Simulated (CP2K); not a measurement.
# C2H3N (ethenimine), step by step, part 2 of 3

CP2K 2026.2. Earlier steps stand in the parts before.

## 4. The triplet: energy and forces at U-r2SCAN/def2-SVP (run 6)

calc.inp

```
&GLOBAL
   PROJECT calc
   RUN_TYPE ENERGY_FORCE
   PRINT_LEVEL MEDIUM
&END GLOBAL

&FORCE_EVAL
   METHOD QS
   &DFT
      BASIS_SET_FILE_NAME ./def2_svp.basis
      POTENTIAL_FILE_NAME POTENTIAL
      MULTIPLICITY 3
      UNRESTRICTED_KOHN_SHAM T
      &QS
         METHOD GAPW
         EPS_DEFAULT 1.0E-10
      &END QS
      &MGRID
         CUTOFF 280
         REL_CUTOFF 50
         NGRIDS 4
      &END MGRID
      &POISSON
         PERIODIC NONE
         POISSON_SOLVER WAVELET
      &END POISSON
      &SCF
         SCF_GUESS ATOMIC
         EPS_SCF 1.0E-06
         MAX_SCF 30
         &OT
            MINIMIZER DIIS
            PRECONDITIONER FULL_SINGLE_INVERSE
         &END OT
         &OUTER_SCF
            EPS_SCF 1.0E-06
            MAX_SCF 5
         &END OUTER_SCF
      &END SCF
      &XC
         &XC_FUNCTIONAL
            &MGGA_X_R2SCAN
            &END MGGA_X_R2SCAN
            &MGGA_C_R2SCAN
            &END MGGA_C_R2SCAN
         &END XC_FUNCTIONAL
      &END XC
      &PRINT
         &MOMENTS
            PERIODIC F
            REFERENCE COM
            MAX_MOMENT 1
         &END MOMENTS
         &MO_CUBES
            NLUMO 1
            NHOMO -1
            WRITE_CUBE F
         &END MO_CUBES
         &HIRSHFELD OFF
         &END HIRSHFELD
      &END PRINT
   &END DFT
   &SUBSYS
      &CELL
         ABC 12.4 12.4 12.4
         PERIODIC NONE
      &END CELL
      &COORD
         C     -0.747400    -0.027890    -0.624830
         C      0.203230     0.067980     0.247860
         N      0.983050     0.291740     1.148490
         H     -0.749950     0.579200    -1.510580
         H     -1.556520    -0.721230    -0.493090
         H      1.867590    -0.189800     1.232160
      &END COORD
      &TOPOLOGY
         &CENTER_COORDINATES
         &END CENTER_COORDINATES
      &END TOPOLOGY
      &KIND C
         BASIS_SET def2-SVP
         POTENTIAL ALL
      &END KIND
      &KIND N
         BASIS_SET def2-SVP
         POTENTIAL ALL
      &END KIND
      &KIND H
         BASIS_SET def2-SVP
         POTENTIAL ALL
      &END KIND
   &END SUBSYS
   &PRINT
      &FORCES ON
      &END FORCES
   &END PRINT
&END FORCE_EVAL
```

The run is started by

```bash
OMP_NUM_THREADS=2 cp2k.psmp -i calc.inp > calc.out 2>&1
```

Output:

```text
CP2K| version string:                                       CP2K version 2026.2
 CP2K| Input file name                                                  calc.inp

 GLOBAL| Basis set file name                                    ./def2_svp.basis
 GLOBAL| Potential file name                                           POTENTIAL
 GLOBAL| Coordinate file name                                      __STD_INPUT__
 GLOBAL| Method name                                                        CP2K
 GLOBAL| Project name                                                       calc
 GLOBAL| Run type                                                   ENERGY_FORCE
 GLOBAL| FFT library                                                       FFTW3
 GLOBAL| Diagonalization library                                       ScaLAPACK
 GLOBAL| Global print level                                               MEDIUM
 GLOBAL| Total number of message passing processes                             1
 GLOBAL| Number of threads for this process                                    2
 GLOBAL| CPU model name                                                  UNKNOWN

 CELL| Volume [angstrom^3]:                                          1906.624000
 CELL| Vector a [angstrom]:      12.400     0.000     0.000   |a| =    12.400000
 CELL| Vector b [angstrom]:       0.000    12.400     0.000   |b| =    12.400000
 CELL| Vector c [angstrom]:       0.000     0.000    12.400   |c| =    12.400000
 CELL| Angle (b,c), alpha [degree]:                                    90.000000
 CELL| Angle (a,c), beta  [degree]:                                    90.000000
 CELL| Angle (a,b), gamma [degree]:                                    90.000000
 CELL| Numerically orthorhombic:                                             YES
 CELL| Periodicity                                                          NONE

 GENERATE|  Preliminary Number of Bonds generated:                             0
 GENERATE|  Achieved consistency in connectivity generation.

 DFT| Spin unrestricted (spin-polarized) Kohn-Sham calculation               UKS
 DFT| Multiplicity                                                             3
 DFT| Number of spin states                                                    2
 DFT| Charge                                                                   0
 DFT| Self-interaction correction (SIC)                                       NO
 DFT| Cutoffs: density                                              1.000000E-10
 DFT|          gradient                                             1.000000E-10
 DFT|          tau                                                  1.000000E-10
 DFT|          cutoff_smoothing_range                               0.000000E+00
 DFT| XC density smoothing                                                  NONE
 DFT| XC derivatives                                                          PW

 FUNCTIONAL| MGGA_X_R2SCAN:
 FUNCTIONAL| {scale=1.000, spin-polarized}
 FUNCTIONAL| MGGA_C_R2SCAN:
 FUNCTIONAL| {scale=1.000, spin-polarized}

 QS| Method:                                                                GAPW
 QS| Density plane wave grid type                        NON-SPHERICAL FULLSPACE
 QS| Number of grid levels:                                                    4
 QS| Density cutoff [a.u.]:                                                140.0
 QS| Multi grid cutoff [a.u.]: 1) grid level                               140.0
 QS|                           2) grid level                                46.7
 QS|                           3) grid level                                15.6
 QS|                           4) grid level                                 5.2
 QS| Grid level progression factor:                                          3.0
 QS| Relative density cutoff [a.u.]:                                        25.0
 QS| Interaction thresholds: eps_pgf_orb:                                1.0E-05
 QS|                         eps_filter_matrix:                          0.0E+00
 QS|                         eps_core_charge:                            1.0E-12
 QS|                         eps_rho_gspace:                             1.0E-10
 QS|                         eps_rho_rspace:                             1.0E-10
 QS|                         eps_gvg_rspace:                             1.0E-05
 QS|                         eps_ppl:                                    1.0E-02
 QS|                         eps_ppnl:                                   1.0E-07
 QS| GAPW|      One center basis from orbital basis primitives
 QS| GAPW|                   eps_fit:                                    1.0E-04
 QS| GAPW|                   eps_iso:                                    1.0E-12
 QS| GAPW|                   eps_svd:                                    1.0E-08
 QS| GAPW|                   eps_cpc:                                    1.0E-10
 QS| GAPW|   atom-r-grid: quadrature:                                     GC_LOG
 QS| GAPW|      atom-s-grid:  max l :                                          4
 QS| GAPW|      max_l_rho0 :                                                   2

 ATOMIC KIND INFORMATION

  1. Atomic kind: C                                     Number of atoms:       2

     Orbital Basis Set                                                  def2-SVP

       Number of orbital shell sets:                                           6
[... 199 lines left out ...]
                  Iteration          Convergence                     Energy [au]
[... 8 lines left out ...]
                                        Band Energy ::          -21.188166632055
[... 1 line left out ...]
                                   Potential Energy ::          -74.844684254091
[... 2 lines left out ...]
                                          XC Energy ::           -4.751915198726
[... 22 lines left out ...]
                  Iteration          Convergence                     Energy [au]
[... 8 lines left out ...]
                                        Band Energy ::          -29.983368094710
[... 1 line left out ...]
                                   Potential Energy ::         -107.967458470577
[... 2 lines left out ...]
                                          XC Energy ::           -6.170937292997
[... 21 lines left out ...]
                  Iteration          Convergence                     Energy [au]
[... 6 lines left out ...]
                                        Band Energy ::           -0.225449696555
[... 1 line left out ...]
                                   Potential Energy ::           -0.874239086416
[... 2 lines left out ...]
                                          XC Energy ::           -0.237384317325
[... 47 lines left out ...]
  Step     Update method      Time    Convergence         Total energy    Change
[... 19 lines left out ...]
  Hartree energy:                                              42.05385247270691
[... 5 lines left out ...]
  Total energy:                                              -132.22496094240063
[... 15 lines left out ...]
  Step     Update method      Time    Convergence         Total energy    Change
[... 19 lines left out ...]
  Hartree energy:                                              41.94751348310237
[... 5 lines left out ...]
  Total energy:                                              -132.37218510847669
[... 15 lines left out ...]
  Step     Update method      Time    Convergence         Total energy    Change
[... 19 lines left out ...]
  Hartree energy:                                              41.97621238086158
[... 5 lines left out ...]
  Total energy:                                              -132.36259297770928
[... 15 lines left out ...]
  Step     Update method      Time    Convergence         Total energy    Change
[... 7 lines left out ...]
  Leaving inner SCF loop after reaching    30 steps.

  Electronic density on regular grids:        -16.7441202216        5.2558797784
  Core density on regular grids:               22.0000000000       -0.0000000000
  Hard and soft densities (Lebedev):          -39.0392480604      -33.7833688880
  Total Rho_soft + Rho1_hard - Rho1_soft      -21.9999993941
  Total charge density (r-space):               0.0000006059
  Total Rho_soft + Rho0_soft (g-space):         0.0000005549

  Overlap energy of the core charge distribution:               0.00002128996761
  Self energy of the core charge distribution:               -110.25649185789518
  Core Hamiltonian energy:                                    -20.19117282016139
  Hartree energy:                                              41.96599282955791
  Exchange-correlation energy:                                 -7.61074262367583

  GAPW| Exc from hard and soft atomic rho1:                   -11.16851338141934
  GAPW| local Eh = 1 center integrals:                        -25.11798336998613

  Total energy:                                              -132.37888993361236

  outer SCF iter =    4 RMS gradient =   0.13E-02 energy =       -132.3788899336

  ----------------------------------- OT ---------------------------------------
  Minimizer      : DIIS                : direct inversion
                                         in the iterative subspace
                                         using   7 DIIS vectors
                                         safer DIIS on
  Preconditioner : FULL_SINGLE_INVERSE : inversion of
                                         H + eS - 2*(Sc)(c^T*H*c+const)(Sc)^T
  Precond_solver : DEFAULT
  stepsize       :    0.08000000                  energy_gap     :    0.08000000
  eps_taylor     :   0.10000E-15                  max_taylor     :             4
  ----------------------------------- OT ---------------------------------------

  Step     Update method      Time    Convergence         Total energy    Change
  ------------------------------------------------------------------------------
     1 OT DIIS     0.80E-01    5.6     0.00174114      -132.3789101665 -2.02E-05
     2 OT DIIS     0.80E-01    2.8     0.02877655      -132.3767608864  2.15E-03
     3 OT DIIS     0.80E-01    2.8     0.00839670      -132.3788045691 -2.04E-03
[... 26 lines of this table left out ...]
    30 OT DIIS     0.80E-01    2.7     0.00280052      -132.3790569255 -2.46E-05

  Leaving inner SCF loop after reaching    30 steps.

  Electronic density on regular grids:        -16.7442300691        5.2557699309
  Core density on regular grids:               22.0000000000       -0.0000000000
  Hard and soft densities (Lebedev):          -39.0360928120      -33.7803234740
  Total Rho_soft + Rho1_hard - Rho1_soft      -21.9999994070
  Total charge density (r-space):               0.0000005930
  Total Rho_soft + Rho0_soft (g-space):         0.0000005419

  Overlap energy of the core charge distribution:               0.00002128996761
  Self energy of the core charge distribution:               -110.25649185789518
  Core Hamiltonian energy:                                    -20.19231975037611
  Hartree energy:                                              41.96705206793239
  Exchange-correlation energy:                                 -7.61058016509714

  GAPW| Exc from hard and soft atomic rho1:                   -11.16838562879391
  GAPW| local Eh = 1 center integrals:                        -25.11835288119324

  Total energy:                                              -132.37905692545559

  outer SCF iter =    5 RMS gradient =   0.28E-02 energy =       -132.3790569255

  ----------------------------------- OT ---------------------------------------
  Minimizer      : DIIS                : direct inversion
                                         in the iterative subspace
                                         using   7 DIIS vectors
                                         safer DIIS on
  Preconditioner : FULL_SINGLE_INVERSE : inversion of
                                         H + eS - 2*(Sc)(c^T*H*c+const)(Sc)^T
  Precond_solver : DEFAULT
  stepsize       :    0.08000000                  energy_gap     :    0.08000000
  eps_taylor     :   0.10000E-15                  max_taylor     :             4
  ----------------------------------- OT ---------------------------------------

  Step     Update method      Time    Convergence         Total energy    Change
  ------------------------------------------------------------------------------
     1 OT DIIS     0.80E-01    5.4     0.01024932      -132.3788259401  2.31E-04
     2 OT DIIS     0.80E-01    2.6     0.23421521      -132.2680956167  1.11E-01
     3 OT DIIS     0.80E-01    2.7     0.04183980      -132.3744450529 -1.06E-01
[... 26 lines of this table left out ...]
    30 OT DIIS     0.80E-01    2.8     0.00023879      -132.3790964305 -3.94E-07

  Leaving inner SCF loop after reaching    30 steps.

  Electronic density on regular grids:        -16.7441959517        5.2558040483
  Core density on regular grids:               22.0000000000       -0.0000000000
  Hard and soft densities (Lebedev):          -39.0358417506      -33.7800383179
  Total Rho_soft + Rho1_hard - Rho1_soft      -21.9999993844
  Total charge density (r-space):               0.0000006156
  Total Rho_soft + Rho0_soft (g-space):         0.0000005646

  Overlap energy of the core charge distribution:               0.00002128996761
  Self energy of the core charge distribution:               -110.25649185789518
  Core Hamiltonian energy:                                    -20.19240145001740
  Hartree energy:                                              41.96693226618657
  Exchange-correlation energy:                                 -7.61051942696774

  GAPW| Exc from hard and soft atomic rho1:                   -11.16844257615307
  GAPW| local Eh = 1 center integrals:                        -25.11819467558686

  Total energy:                                              -132.37909643046609

  outer SCF iter =    6 RMS gradient =   0.24E-03 energy =       -132.3790964305
  outer SCF loop FAILED to converge after    6 iterations or  180 steps

 *******************************************************************************
 *   ___                                                                       *
 *  /   \                                                                      *
 * [ABORT]                                                                     *
 *  \___/     SCF run NOT converged. To continue the calculation regardless,   *
 *    |             please set the keyword IGNORE_CONVERGENCE_FAILURE.         *
 *  O/|                                                                        *
 * /| |                                                                        *
 * / \                                                            qs_scf.F:702 *
 *******************************************************************************

 ===== Routine Calling Stack =====

            4 scf_env_do_scf
            3 qs_energies
            2 qs_forces
            1 CP2K

Program received signal SIGABRT: Process abort signal.
```

Run time: 8.4 min. Hardware: 2 threads of Arm Neoverse V1, shared host; peak memory 1.2 GiB.

No converged result was reached.

Run 7 isn't shown in full; the table further down has it.

(Part 2 of 3 ends here.)
